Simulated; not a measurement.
A nudged elastic band was laid between two geometries of FH + H4Si (7 atoms, charge 0, multiplicity 1).

Level of theory: RKS B3LYP-D4/def2-SVP.

```yaml
movable_images: 5
climbing_image: yes
spring: 5.0 eV/Å²
optimiser: quadratic models (default)
start_path: through a guess of the saddle point
force_threshold: 0.05 eV/Å
iteration_limit: 60
end_points: relaxed
```

Initial state:

```xyz
7
Properties=species:S:1:pos:R:3
Si 0.278 0.000 -0.117
H 0.249 0.000 1.380
H 1.707 0.000 -0.542
H -0.395 1.224 -0.623
H -0.395 -1.224 -0.623
F -2.455 0.000 1.280
H -1.752 0.000 1.886
```

Final state:

```xyz
7
Properties=species:S:1:pos:R:3
Si -0.256 0.000 -0.739
H -0.515 0.000 3.439
H 1.075 0.000 -0.076
H -0.426 1.222 -1.569
H -0.426 -1.222 -1.569
F -1.407 0.000 0.419
H -0.812 0.000 2.737
```

Task: Which bonds break or form, and what moves?

Result: Bonds broken: Si1–H2, F6–H7. Bonds formed: Si1–F6, H2–H7. FH + H4Si becomes FH3Si + H2.

Task: What energy profile does the band end with?

Result: The run converged. The highest image is number 2 of 0 to 6, 133.4 kJ/mol above the first end and 227.9 kJ/mol above the last; the last end lies 94.5 kJ/mol below the first. Neighbouring images differ by up to 1.3 eV, so the band resolves the path poorly. A vibrational analysis at the climbing image gives 2 clearly imaginary modes (1173i, 113i cm⁻¹): a point of higher order. A lower path may pass nearby, or the ends, which weren't checked, may share the extra mode. The orbitals stay closed-shell, which can raise the energy where a bond breaks towards radicals; this wasn't checked here.

| image | path coordinate (Å) | energy (kJ/mol) | Si1–H2 (Å) | F6–H7 (Å) | Si1–F6 (Å) |
| --- | --- | --- | --- | --- | --- |
| 0 | 0.00 | 0.0 | 1.50 | 0.93 | 3.07 |
| 1 | 0.74 | 24.4 | 1.53 | 0.95 | 2.54 |
| 2 | 1.47 | 133.4 | 1.74 | 1.21 | 1.94 |
| 3 | 2.23 | 3.2 | 2.26 | 1.72 | 1.68 |
| 4 | 3.00 | -75.8 | 2.89 | 2.06 | 1.64 |
| 5 | 3.76 | -93.2 | 3.64 | 2.34 | 1.63 |
| 6 | 4.53 | -94.5 | 4.19 | 2.39 | 1.63 |

Task: What is the geometry of the highest image?

Result: 
```xyz
7
Properties=species:S:1:pos:R:3:forces:R:3
Si -0.194 0.000 -0.050 0.01 0.00 0.03
H 0.053 0.000 1.669 0.00 0.00 -0.01
H 1.310 0.000 -0.075 -0.01 0.00 0.00
H -0.561 1.274 -0.715 0.00 0.01 -0.01
H -0.561 -1.274 -0.715 0.00 -0.01 -0.01
F -1.888 0.000 0.899 0.02 0.00 0.00
H -0.925 0.000 1.628 -0.01 0.00 -0.01
```

Time of the run: 64 s on 1 thread of Arm Neoverse V1, on a shared host, peak memory 0.1 GiB.
